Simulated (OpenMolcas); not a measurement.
**[HS2O2]− (SMILES O=[SH](=O)[S-]): levels of theory compared**

Wanted: a comparison of 4 runs (HF/3-21G, B3LYP/6-31G*, PBE0/def2-SVP, TPSSh/def2-SVP) of [HS2O2]−. 

The calculation is run with OpenMolcas 26.06.

2 further runs of the same task are left out: 2 set aside as unsound or not needed.

### Step 1. The molecule

[HS2O2]−: 5 atoms, total charge -1, spin state singlet. SMILES: `O=[SH](=O)[S-]`. The coordinates come from a GFN2-xTB relaxation.

Bond lengths: O1–S2 1.454 Å, S2–O3 1.454 Å, S2–S4 1.952 Å, S2–H5 1.445 Å. Angles: O1–S2–O3 115.7°, O1–S2–S4 114.7°, O3–S2–S4 114.7°, O1–S2–H5 102.7°, O3–S2–H5 102.7°, S4–S2–H5 103.8°.

### Step 2. Energy and gradient at HF/3-21G (run 1)

struct.xyz

```xyz
5

O      0.161440    -1.047240     1.089440
S      0.051440    -0.105630    -0.013650
O      0.847130    -0.418480    -1.190170
S     -1.765530     0.499090    -0.393970
H      0.705520     1.072270     0.508360
```

job.inp

```
* HO2S2 Hartree-Fock
>>> EXPORT MOLCAS_PRINT=2
&GATEWAY
BasLib=$CurrDir
Coord=struct.xyz
Basis=3-21G
Group=NoSym
&SEWARD
&SCF
Charge=-1
Thresholds=1e-10 1e-07 1e-07 1e-05
PrOrbitals=1 2
&ALASKA
```

The basis set 3-21G is read from a file made from the Basis Set Exchange's data (not shown).

On the command line:

```sh
$ export MOLCAS_MEM=1860
$ pymolcas job.inp > job.log
```

Standard output:

```text
--- Start Module: gateway ---
[...]
--- Stop Module: gateway /rc=_RC_ALL_IS_WELL_ ---
[...]
      Basis functions           46
[...]
--- Start Module: scf ---
[...]
       Convergence after  18 Iterations
[...]
::    Total SCF energy                               -940.3549925111
[...]
      Total spin, S                                     0.0000000000
[...]
      Total electronic charge=   50.000000
      Total            charge=   -1.000000
[...]
      Dipole Moment (debye):
      Origin of the operator (angstrom)=   -0.3916   -0.1009   -0.1458
                   X=  8.1971E-01               Y=  1.7896E+00               Z=  7.4055E-01           Total=  2.1031E+00
      Center of Charge (angstrom)
[...]
--- Stop Module: scf /rc=_RC_ALL_IS_WELL_ ---
--- Start Module: alaska ---
[...]
 *              Molecular gradients               *
 **************************************************
  Irreducible representation: a
 ------------------------------------------------------------------------------------------
                              X                       Y                       Z
 ------------------------------------------------------------------------------------------
  O1               -5.22816717462549E-03    1.02328241056215E-01   -1.17800582017367E-01
  S2               -1.85121675074766E-02   -1.17988715044453E-01   -3.83027535997353E-02
  O3               -7.98735408453730E-02    3.40528357835534E-02    1.29978079476690E-01
  S4                9.08101778158006E-02   -2.97792418270930E-02    1.91011090745015E-02
  H5                1.28036977116789E-02    1.13868800317953E-02    7.02414706592136E-03
 ------------------------------------------------------------------------------------------
--- Stop Module: alaska /rc=_RC_ALL_IS_WELL_ ---
[...]
```

Wall time 2.2 s (1 thread of Arm Neoverse V2, shared host); peak memory 0.38 GiB.

### Step 3. Energy and forces at B3LYP/6-31G(d) (spherical functions) (run 2)

coord.xyz

```xyz
5

O      0.161440    -1.047240     1.089440
S      0.051440    -0.105630    -0.013650
O      0.847130    -0.418480    -1.190170
S     -1.765530     0.499090    -0.393970
H      0.705520     1.072270     0.508360
```

run.inp

```
>>> EXPORT MOLCAS_PRINT=2

&gateway
  baslib=$CurrDir
  coord=coord.xyz
  basis=6-31Gs
  group=NoSym

&seward
  gridinput
  Grid=UltraFine
  End of Grid

&scf
  charge=-1
  ksdft=B3LYP
  thresholds=1e-10 1e-07 1e-07 1e-05
  prorbitals=1 2

&alaska
```

The basis set 6-31G* is read from a file made from the Basis Set Exchange's data (not shown).

On the command line:

```sh
$ export MOLCAS_MEM=1860
$ pymolcas run.inp > run.log
```

Standard output:

```text
--- Start Module: gateway ---
[...]
--- Stop Module: gateway /rc=_RC_ALL_IS_WELL_ ---
[...]
      Basis functions           66
[...]
--- Start Module: scf ---
[...]
       Convergence after  19 Iterations
[...]
::    Total KS-DFT energy                            -947.4055622973
[...]
      Total spin, S                                     0.0000000000
[...]
      Total electronic charge=   50.000000
      Total            charge=   -1.000000
[...]
      Dipole Moment (debye):
      Origin of the operator (angstrom)=   -0.3916   -0.1009   -0.1458
                   X=  9.7391E-01               Y=  1.0774E+00               Z=  5.9001E-01           Total=  1.5676E+00
      Center of Charge (angstrom)
[...]
--- Stop Module: scf /rc=_RC_ALL_IS_WELL_ ---
[...]
--- Start Module: alaska ---
[...]
 *              Molecular gradients               *
 **************************************************
  Irreducible representation: a
 ------------------------------------------------------------------------------------------
                              X                       Y                       Z
 ------------------------------------------------------------------------------------------
  O1                1.48125502359120E-03    2.46775842308082E-02   -2.61167473068831E-02
  S2               -2.05775228978613E-02   -3.98910226124851E-02   -1.73141176613196E-02
  O3               -1.58460879601563E-02    8.91961927881102E-03    3.11783569578132E-02
  S4                2.34556775177488E-02   -7.02072059726255E-03    5.09779121731224E-03
  H5                1.14866783167134E-02    1.33145397001027E-02    7.15471679303081E-03
 ------------------------------------------------------------------------------------------
--- Stop Module: alaska /rc=_RC_ALL_IS_WELL_ ---
[...]
```

It took 20 s on 1 thread of Arm Neoverse V2, shared host; peak memory 0.41 GiB.

### Step 4. Energy and forces at PBE0/def2-SVP (run 3)

run.input

```
>>> EXPORT MOLCAS_PRINT=2

&GATEWAY
 BasLib=$CurrDir
 Coord
 5
 angstrom
 O        0.161440      -1.047240       1.089440
 S        0.051440      -0.105630      -0.013650
 O        0.847130      -0.418480      -1.190170
 S       -1.765530       0.499090      -0.393970
 H        0.705520       1.072270       0.508360
 Basis=def2-SVP
 Group=NoSym

&SEWARD
 GridInput
 Grid=UltraFine
 End of Grid

&SCF
 Charge=-1
 KSDFT=PBE0
 Thresholds=1e-10 1e-07 1e-07 1e-05
 PrOrbitals=1 1

&ALASKA
```

The basis set def2-SVP is read from a file made from the Basis Set Exchange's data (not shown).

On the command line:

```sh
$ export MOLCAS_MEM=1860
$ pymolcas run.input > run.log
```

Standard output:

```text
--- Start Module: gateway ---
[...]
--- Stop Module: gateway /rc=_RC_ALL_IS_WELL_ ---
[...]
      Basis functions           69
[...]
--- Start Module: scf ---
[...]
       Convergence after  18 Iterations
[...]
::    Total KS-DFT energy                            -946.6138165987
[...]
      Total spin, S                                     0.0000000000
[...]
      Total electronic charge=   50.000000
      Total            charge=   -1.000000
[...]
      Dipole Moment (debye):
      Origin of the operator (angstrom)=   -0.3916   -0.1009   -0.1458
                   X=  6.4497E-01               Y=  1.2457E+00               Z=  5.3742E-01           Total=  1.5022E+00
      Center of Charge (angstrom)
[...]
--- Stop Module: scf /rc=_RC_ALL_IS_WELL_ ---
[...]
--- Start Module: alaska ---
[...]
 *              Molecular gradients               *
 **************************************************
  Irreducible representation: a
 ------------------------------------------------------------------------------------------
                              X                       Y                       Z
 ------------------------------------------------------------------------------------------
  O1                1.57663455216728E-03    1.87306316527334E-02   -1.86028651046506E-02
  S2               -1.15399868283421E-02   -3.20448045413348E-02   -1.24260520293835E-02
  O3               -1.10445234976062E-02    7.28902760311634E-03    2.30483825483923E-02
  S4                1.16354785920940E-02   -3.33688036742430E-03    2.55454037305114E-03
  H5                9.37239718162930E-03    9.36202565280464E-03    5.42599421249257E-03
 ------------------------------------------------------------------------------------------
--- Stop Module: alaska /rc=_RC_ALL_IS_WELL_ ---
[...]
```

Wall time 18 s (1 thread of Arm Neoverse V2, shared host); peak memory 0.41 GiB.

### Step 5. Energy and gradient at TPSSh/def2-SVP (run 4)

coord.xyz is that of step 3.

mol.input

```
&GATEWAY
BasLib=$CurrDir
Coord=coord.xyz
Basis=def2-SVP
Group=NoSym
&SEWARD
GridInput
Grid=UltraFine
End of Grid
&SCF
Charge=-1
KSDFT=HYB_MGGA_XC_TPSSH
Thresholds=1e-10 1e-07 1e-07 1e-05
PrOrbitals=0
&ALASKA
```

The basis set def2-SVP is read from a file made from the Basis Set Exchange's data (not shown).

On the command line:

```sh
$ export MOLCAS_MEM=1860
$ pymolcas mol.input > mol.log
```

Standard output:

```text
--- Start Module: gateway ---
[...]
--- Stop Module: gateway /rc=_RC_ALL_IS_WELL_ ---
[...]
      Basis functions           69
[...]
--- Start Module: scf ---
[...]
       Convergence after  18 Iterations
[...]
::    Total KS-DFT energy                            -947.0769611623
[...]
      Total spin, S                                     0.0000000000
[...]
      Total electronic charge=   50.000000
      Total            charge=   -1.000000
[...]
      Dipole Moment (debye):
      Origin of the operator (angstrom)=   -0.3916   -0.1009   -0.1458
                   X=  7.0586E-01               Y=  1.1099E+00               Z=  5.1828E-01           Total=  1.4138E+00
      Center of Charge (angstrom)
[...]
--- Stop Module: scf /rc=_RC_ALL_IS_WELL_ ---
[...]
--- Start Module: alaska ---
[...]
 *              Molecular gradients               *
 **************************************************
  Irreducible representation: a
 ------------------------------------------------------------------------------------------
                              X                       Y                       Z
 ------------------------------------------------------------------------------------------
  O1                4.84035624375156E-04    2.59579700653489E-02   -2.80478996581905E-02
  S2               -8.18766093562528E-03   -3.66007434900748E-02   -1.26763034181820E-02
  O3               -1.78652077061727E-02    9.26299079332971E-03    3.26508815061501E-02
  S4                1.75702183265400E-02   -5.68653141016462E-03    3.69460045611891E-03
  H5                7.99861469092233E-03    7.06631404166025E-03    4.37872111394988E-03
 ------------------------------------------------------------------------------------------
--- Stop Module: alaska /rc=_RC_ALL_IS_WELL_ ---
[...]
```

Run time: 26 s. Hardware: 1 thread of Arm Neoverse V2, shared host; peak memory 0.41 GiB.

### Step 6. The series

```tsv
run	level	integration grid	energy (Eh)	HOMO energy (eV)	LUMO energy (eV)	HOMO–LUMO gap (eV)	wall time
1	HF/3-21G	–	-940.354993	-4.81	8.65	13.46	2.2 s
2	B3LYP/6-31G* (spherical functions)	UltraFine	-947.405562	-1.05	5.20	6.25	20 s
3	PBE0/def2-SVP	UltraFine	-946.613817	-1.09	5.36	6.44	18 s
4	TPSSh/def2-SVP	UltraFine	-947.076961	-0.39	5.00	5.39	26 s
```

### Step 7. Results

```
                                                    quantity          value
                                         run 4: total energy  -947.07696 Eh
                                          run 4: HOMO energy       -0.39 eV
                                          run 4: LUMO energy        5.00 eV
run 4: HOMO–LUMO gap (to an unbound level, set by the basis)        5.39 eV
                             run 4: largest force on an atom     2.036 eV/Å
```

In words: The HOMO–LUMO gap runs from 5.39 eV (TPSSh/def2-SVP) to 13.46 eV (HF/3-21G). The two ends differ in method and basis. The empty levels of an anion lie above zero and hang on the basis. Totals of different functionals can't be ranked against each other. All runs together took 66 s, the longest 26 s.
